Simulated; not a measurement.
Molecular dynamics of BH$_{6}$P

input.yaml

```yaml
crystal:
  periodic: [false, false, false]
  atoms:
    - { symbol: B, position_ang: [-0.041517, -0.282581, 0.190724] }
    - { symbol: H, position_ang: [0.100765, 0.398059, 1.242777] }
    - { symbol: H, position_ang: [0.914718, -0.115112, -0.485874] }
    - { symbol: H, position_ang: [-1.176959, -0.140537, -0.125508] }
    - { symbol: P, position_ang: [-0.063312, -2.364681, 0.80796] }
    - { symbol: H, position_ang: [-0.279924, -2.649046, -0.54196] }
    - { symbol: H, position_ang: [1.320588, -2.58308, 0.777237] }
    - { symbol: H, position_ang: [0.122641, -0.685422, 1.376943] }
basis:
  gaussian: { orbitals: "6-31G*" }
hamiltonian:
  xc: hf
md:
  timestep: 0.5
  n_steps: 200
  ensemble: nve
  temperature: 100.0
  initial_velocities: maxwell_boltzmann
  seed: 7673
```

Command:

```bash
$ dft run input.yaml --threads 1 --pin off --max-ram 2048MiB --backend cpu --events-out ev --progress --plain --runs-dir out
```

It starts at the highest image of a converged band. Of that band: Neighbouring images differ by up to 1.5 eV, so the band resolves the path poorly. A vibrational analysis at the climbing image gives one clearly imaginary mode, 1377i cm⁻¹: a first-order saddle point.

Output, in part (one step line in 3, the closing report, with atoms numbered from 0):

```
md step     0: t =     0.00 fs  T =   100.0 K  F+E_penalty+E_count = -10034.90384007 eV  E_kin = 0.077556 eV  conserved = -10034.82628407 eV  (24 SCF iters)
md step     3: t =     1.50 fs  T =    76.3 K  F+E_penalty+E_count = -10034.88511820 eV  E_kin = 0.059160 eV  conserved = -10034.82595837 eV  (24 SCF iters)
md step     6: t =     3.00 fs  T =    54.2 K  F+E_penalty+E_count = -10034.86766515 eV  E_kin = 0.042074 eV  conserved = -10034.82559141 eV  (25 SCF iters)
md step     9: t =     4.50 fs  T =    90.3 K  F+E_penalty+E_count = -10034.89584305 eV  E_kin = 0.070029 eV  conserved = -10034.82581432 eV  (24 SCF iters)
md step    12: t =     6.00 fs  T =   154.8 K  F+E_penalty+E_count = -10034.94606745 eV  E_kin = 0.120046 eV  conserved = -10034.82602134 eV  (23 SCF iters)
md step    15: t =     7.50 fs  T =   217.7 K  F+E_penalty+E_count = -10034.99468240 eV  E_kin = 0.168860 eV  conserved = -10034.82582269 eV  (23 SCF iters)
md step    18: t =     9.00 fs  T =   312.6 K  F+E_penalty+E_count = -10035.06826091 eV  E_kin = 0.242415 eV  conserved = -10034.82584553 eV  (24 SCF iters)
md step    21: t =    10.50 fs  T =   460.8 K  F+E_penalty+E_count = -10035.18328427 eV  E_kin = 0.357372 eV  conserved = -10034.82591212 eV  (23 SCF iters)
md step    24: t =    12.00 fs  T =   678.9 K  F+E_penalty+E_count = -10035.35284016 eV  E_kin = 0.526539 eV  conserved = -10034.82630108 eV  (24 SCF iters)
md step    27: t =    13.50 fs  T =   888.3 K  F+E_penalty+E_count = -10035.51592988 eV  E_kin = 0.688908 eV  conserved = -10034.82702166 eV  (24 SCF iters)
md step    30: t =    15.00 fs  T =   997.4 K  F+E_penalty+E_count = -10035.59944989 eV  E_kin = 0.773549 eV  conserved = -10034.82590133 eV  (24 SCF iters)
md step    33: t =    16.50 fs  T =  1137.3 K  F+E_penalty+E_count = -10035.70861874 eV  E_kin = 0.882073 eV  conserved = -10034.82654577 eV  (23 SCF iters)
md step    36: t =    18.00 fs  T =  1217.4 K  F+E_penalty+E_count = -10035.77137427 eV  E_kin = 0.944157 eV  conserved = -10034.82721694 eV  (24 SCF iters)
md step    39: t =    19.50 fs  T =  1200.2 K  F+E_penalty+E_count = -10035.75626653 eV  E_kin = 0.930790 eV  conserved = -10034.82547693 eV  (24 SCF iters)
md step    42: t =    21.00 fs  T =  1254.1 K  F+E_penalty+E_count = -10035.79951974 eV  E_kin = 0.972609 eV  conserved = -10034.82691093 eV  (27 SCF iters)
md step    45: t =    22.50 fs  T =  1264.5 K  F+E_penalty+E_count = -10035.80623628 eV  E_kin = 0.980677 eV  conserved = -10034.82555894 eV  (24 SCF iters)
md step    48: t =    24.00 fs  T =  1370.1 K  F+E_penalty+E_count = -10035.88930457 eV  E_kin = 1.062583 eV  conserved = -10034.82672135 eV  (24 SCF iters)
md step    51: t =    25.50 fs  T =  1432.4 K  F+E_penalty+E_count = -10035.93735356 eV  E_kin = 1.110917 eV  conserved = -10034.82643607 eV  (24 SCF iters)
md step    54: t =    27.00 fs  T =  1511.0 K  F+E_penalty+E_count = -10035.99784364 eV  E_kin = 1.171883 eV  conserved = -10034.82596109 eV  (24 SCF iters)
md step    57: t =    28.50 fs  T =  1639.3 K  F+E_penalty+E_count = -10036.09858034 eV  E_kin = 1.271360 eV  conserved = -10034.82721996 eV  (24 SCF iters)
md step    60: t =    30.00 fs  T =  1657.9 K  F+E_penalty+E_count = -10036.11171243 eV  E_kin = 1.285795 eV  conserved = -10034.82591746 eV  (26 SCF iters)
md step    63: t =    31.50 fs  T =  1706.9 K  F+E_penalty+E_count = -10036.15088462 eV  E_kin = 1.323811 eV  conserved = -10034.82707370 eV  (24 SCF iters)
md step    66: t =    33.00 fs  T =  1673.3 K  F+E_penalty+E_count = -10036.12337865 eV  E_kin = 1.297751 eV  conserved = -10034.82562760 eV  (25 SCF iters)
md step    69: t =    34.50 fs  T =  1716.9 K  F+E_penalty+E_count = -10036.15829555 eV  E_kin = 1.331580 eV  conserved = -10034.82671589 eV  (24 SCF iters)
md step    72: t =    36.00 fs  T =  1742.0 K  F+E_penalty+E_count = -10036.17747647 eV  E_kin = 1.350994 eV  conserved = -10034.82648208 eV  (24 SCF iters)
md step    75: t =    37.50 fs  T =  1745.9 K  F+E_penalty+E_count = -10036.17945389 eV  E_kin = 1.354025 eV  conserved = -10034.82542867 eV  (24 SCF iters)
md step    78: t =    39.00 fs  T =  1857.4 K  F+E_penalty+E_count = -10036.26761073 eV  E_kin = 1.440510 eV  conserved = -10034.82710114 eV  (25 SCF iters)
md step    81: t =    40.50 fs  T =  1900.2 K  F+E_penalty+E_count = -10036.29946803 eV  E_kin = 1.473750 eV  conserved = -10034.82571818 eV  (24 SCF iters)
md step    84: t =    42.00 fs  T =  1966.4 K  F+E_penalty+E_count = -10036.35260049 eV  E_kin = 1.525040 eV  conserved = -10034.82756038 eV  (24 SCF iters)
md step    87: t =    43.50 fs  T =  1899.4 K  F+E_penalty+E_count = -10036.29911781 eV  E_kin = 1.473108 eV  conserved = -10034.82601017 eV  (24 SCF iters)
md step    90: t =    45.00 fs  T =  1856.2 K  F+E_penalty+E_count = -10036.26555334 eV  E_kin = 1.439624 eV  conserved = -10034.82592953 eV  (24 SCF iters)
md step    93: t =    46.50 fs  T =  1851.8 K  F+E_penalty+E_count = -10036.26350267 eV  E_kin = 1.436194 eV  conserved = -10034.82730896 eV  (24 SCF iters)
md step    96: t =    48.00 fs  T =  1757.0 K  F+E_penalty+E_count = -10036.18816925 eV  E_kin = 1.362672 eV  conserved = -10034.82549714 eV  (24 SCF iters)
md step    99: t =    49.50 fs  T =  1727.8 K  F+E_penalty+E_count = -10036.16691438 eV  E_kin = 1.340004 eV  conserved = -10034.82691007 eV  (25 SCF iters)
md step   102: t =    51.00 fs  T =  1667.9 K  F+E_penalty+E_count = -10036.11880669 eV  E_kin = 1.293553 eV  conserved = -10034.82525402 eV  (25 SCF iters)
md step   105: t =    52.50 fs  T =  1742.4 K  F+E_penalty+E_count = -10036.17798263 eV  E_kin = 1.351327 eV  conserved = -10034.82665526 eV  (25 SCF iters)
md step   108: t =    54.00 fs  T =  1766.3 K  F+E_penalty+E_count = -10036.19690472 eV  E_kin = 1.369852 eV  conserved = -10034.82705279 eV  (25 SCF iters)
md step   111: t =    55.50 fs  T =  1712.2 K  F+E_penalty+E_count = -10036.15372394 eV  E_kin = 1.327928 eV  conserved = -10034.82579560 eV  (26 SCF iters)
md step   114: t =    57.00 fs  T =  1705.9 K  F+E_penalty+E_count = -10036.14986510 eV  E_kin = 1.322994 eV  conserved = -10034.82687112 eV  (25 SCF iters)
md step   117: t =    58.50 fs  T =  1643.9 K  F+E_penalty+E_count = -10036.10056570 eV  E_kin = 1.274932 eV  conserved = -10034.82563396 eV  (26 SCF iters)
md step   120: t =    60.00 fs  T =  1652.2 K  F+E_penalty+E_count = -10036.10854401 eV  E_kin = 1.281412 eV  conserved = -10034.82713174 eV  (25 SCF iters)
md step   123: t =    61.50 fs  T =  1564.0 K  F+E_penalty+E_count = -10036.03883315 eV  E_kin = 1.213007 eV  conserved = -10034.82582571 eV  (26 SCF iters)
md step   126: t =    63.00 fs  T =  1550.2 K  F+E_penalty+E_count = -10036.02829861 eV  E_kin = 1.202258 eV  conserved = -10034.82604035 eV  (24 SCF iters)
md step   129: t =    64.50 fs  T =  1605.7 K  F+E_penalty+E_count = -10036.07205947 eV  E_kin = 1.245323 eV  conserved = -10034.82673597 eV  (23 SCF iters)
md step   132: t =    66.00 fs  T =  1611.9 K  F+E_penalty+E_count = -10036.07599694 eV  E_kin = 1.250152 eV  conserved = -10034.82584522 eV  (27 SCF iters)
md step   135: t =    67.50 fs  T =  1658.1 K  F+E_penalty+E_count = -10036.11313402 eV  E_kin = 1.285938 eV  conserved = -10034.82719607 eV  (23 SCF iters)
md step   138: t =    69.00 fs  T =  1613.3 K  F+E_penalty+E_count = -10036.07659770 eV  E_kin = 1.251173 eV  conserved = -10034.82542441 eV  (23 SCF iters)
md step   141: t =    70.50 fs  T =  1648.0 K  F+E_penalty+E_count = -10036.10530902 eV  E_kin = 1.278129 eV  conserved = -10034.82718041 eV  (23 SCF iters)
md step   144: t =    72.00 fs  T =  1606.0 K  F+E_penalty+E_count = -10036.07193627 eV  E_kin = 1.245547 eV  conserved = -10034.82638922 eV  (23 SCF iters)
md step   147: t =    73.50 fs  T =  1544.8 K  F+E_penalty+E_count = -10036.02375934 eV  E_kin = 1.198054 eV  conserved = -10034.82570534 eV  (22 SCF iters)
md step   150: t =    75.00 fs  T =  1563.7 K  F+E_penalty+E_count = -10036.03959068 eV  E_kin = 1.212771 eV  conserved = -10034.82682015 eV  (22 SCF iters)
md step   153: t =    76.50 fs  T =  1574.6 K  F+E_penalty+E_count = -10036.04648839 eV  E_kin = 1.221183 eV  conserved = -10034.82530489 eV  (22 SCF iters)
md step   156: t =    78.00 fs  T =  1679.4 K  F+E_penalty+E_count = -10036.12999118 eV  E_kin = 1.302497 eV  conserved = -10034.82749410 eV  (27 SCF iters)
md step   159: t =    79.50 fs  T =  1667.9 K  F+E_penalty+E_count = -10036.11938325 eV  E_kin = 1.293556 eV  conserved = -10034.82582770 eV  (22 SCF iters)
md step   162: t =    81.00 fs  T =  1704.8 K  F+E_penalty+E_count = -10036.14839830 eV  E_kin = 1.322178 eV  conserved = -10034.82622054 eV  (22 SCF iters)
md step   165: t =    82.50 fs  T =  1747.7 K  F+E_penalty+E_count = -10036.18251813 eV  E_kin = 1.355478 eV  conserved = -10034.82704056 eV  (24 SCF iters)
md step   168: t =    84.00 fs  T =  1732.7 K  F+E_penalty+E_count = -10036.16958451 eV  E_kin = 1.343780 eV  conserved = -10034.82580449 eV  (25 SCF iters)
md step   171: t =    85.50 fs  T =  1754.3 K  F+E_penalty+E_count = -10036.18770129 eV  E_kin = 1.360583 eV  conserved = -10034.82711874 eV  (24 SCF iters)
md step   174: t =    87.00 fs  T =  1702.0 K  F+E_penalty+E_count = -10036.14528791 eV  E_kin = 1.319995 eV  conserved = -10034.82529248 eV  (25 SCF iters)
md step   177: t =    88.50 fs  T =  1776.7 K  F+E_penalty+E_count = -10036.20471598 eV  E_kin = 1.377961 eV  conserved = -10034.82675467 eV  (24 SCF iters)
md step   180: t =    90.00 fs  T =  1807.3 K  F+E_penalty+E_count = -10036.22809795 eV  E_kin = 1.401651 eV  conserved = -10034.82644713 eV  (24 SCF iters)
md step   183: t =    91.50 fs  T =  1838.4 K  F+E_penalty+E_count = -10036.25204939 eV  E_kin = 1.425786 eV  conserved = -10034.82626387 eV  (25 SCF iters)
md step   186: t =    93.00 fs  T =  1888.5 K  F+E_penalty+E_count = -10036.29160267 eV  E_kin = 1.464666 eV  conserved = -10034.82693625 eV  (24 SCF iters)
md step   189: t =    94.50 fs  T =  1870.6 K  F+E_penalty+E_count = -10036.27654708 eV  E_kin = 1.450801 eV  conserved = -10034.82574656 eV  (24 SCF iters)
md step   192: t =    96.00 fs  T =  1914.8 K  F+E_penalty+E_count = -10036.31242757 eV  E_kin = 1.485076 eV  conserved = -10034.82735199 eV  (24 SCF iters)
md step   195: t =    97.50 fs  T =  1844.5 K  F+E_penalty+E_count = -10036.25632278 eV  E_kin = 1.430483 eV  conserved = -10034.82583973 eV  (24 SCF iters)
md step   198: t =    99.00 fs  T =  1816.3 K  F+E_penalty+E_count = -10036.23538259 eV  E_kin = 1.408630 eV  conserved = -10034.82675228 eV  (24 SCF iters)
md step   200: t =   100.00 fs  T =  1797.7 K  F+E_penalty+E_count = -10036.22112139 eV  E_kin = 1.394250 eV  conserved = -10034.82687183 eV  (27 SCF iters)
Total energy: -10036.22112139 eV, -368.8243234160 hartree
Atom 0 at    -0.086593    -0.969170    -0.486627 Å, force     1.291698     0.431974     0.223875 eV/Å
Atom 1 at     0.499408     5.613626     7.527315 Å, force    -0.142342     0.403978    -0.427945 eV/Å
Atom 2 at     0.907299    -0.393806    -0.783038 Å, force     0.425209    -0.371417     0.012604 eV/Å
Atom 3 at    -0.990920    -0.293181    -0.716761 Å, force    -1.360818    -0.115044    -0.185118 eV/Å
Atom 4 at    -0.043586    -2.458382     0.673900 Å, force    -0.227139    -0.373793     0.104992 eV/Å
Atom 5 at    -0.981725    -3.366142     0.166007 Å, force    -0.037115     0.132545     0.085994 eV/Å
Atom 6 at     1.120970    -3.204621     0.433346 Å, force    -0.091834     0.295725    -0.242343 eV/Å
Atom 7 at     0.324072     6.111353     7.000181 Å, force     0.142341    -0.403968     0.427941 eV/Å
Dipole moment:     0.005289    -0.103418    -0.181556 e Å
```

The run went to its last step. The conserved energy stayed within 0.18 meV per atom of its start (net change -0.073 meV per atom), so the integration is sound. The kinetic energy rose, since the run started high on the potential surface and went downhill. It ends in pieces (BH4P + H2), so much of that is their flight and rotation, not heat. A run of 0.1 ps of so small a system gives no equilibrium averages. The orbitals stay closed-shell, which can raise the energy where a bond breaks towards radicals; this wasn't checked here.

Between its relaxed ends the band would form B1–P5, H2–H8 and break B1–H2, P5–H8. These pairs go: B1–P5 2.17 → 1.89 Å, H2–H8 1.09 → 0.75 Å, B1–H2 1.26 → 10.39 Å, P5–H8 1.78 → 10.66 Å. In the last frame they stand as after the step (other bonds may differ from the relaxed reactants and products). Also parted: B1–H8 1.26 → 10.31 Å. It ends as BH4P + H2. Pairs count as bonded within 1.25 times the sum of covalent radii (0.12 Å more for H–H).

Last frame:

```xyz
8
Properties=species:S:1:pos:R:3
B -0.087 -0.969 -0.487
H 0.499 5.614 7.527
H 0.907 -0.394 -0.783
H -0.991 -0.293 -0.717
P -0.044 -2.458 0.674
H -0.982 -3.366 0.166
H 1.121 -3.205 0.433
H 0.324 6.111 7.000
```

Run time: 88 s on 1 thread of Arm Neoverse V1, on a shared host, peak memory 0.082 GiB.
